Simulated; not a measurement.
Results of LDA (PAW) for chalcopyrite CdSnP2.

Run with plane-wave cutoff 520 eV, 8×8×8 k mesh, Fermi–Dirac smearing 0.01 eV, scalar-relativistic PAW data made under PBE.

On both sides of the equilibrium volume: at 23.885 Å³/atom the pressure is 1.48 GPa and the direct gap at Γ 0.445 eV; at 24.860 Å³/atom they are -1.32 GPa and 0.263 eV. The fitted bulk modulus is 69.8 GPa.

Task: Work out the volume deformation potential of this gap and its pressure coefficient, in two ways.

Result: a_V = dE_g/d ln V = (0.263 − 0.445)/ln(24.860/23.885) = -4.55 eV. Since dP = −B d ln V, dE_g/dP = −a_V/B = 65 meV/GPa. Straight from the pressures: (0.445 − 0.263)/(1.48 − (-1.32)) = 65 meV/GPa. At this level and over this range the gap at Γ widens under pressure.

Spin–orbit coupling is not included.

Note: the relaxation could not lower the start's symmetry, so the cell can be a saddle point above a distorted one; the bulk modulus comes from volumes at which shape and atoms were relaxed.

The program is an electronic-structure code.
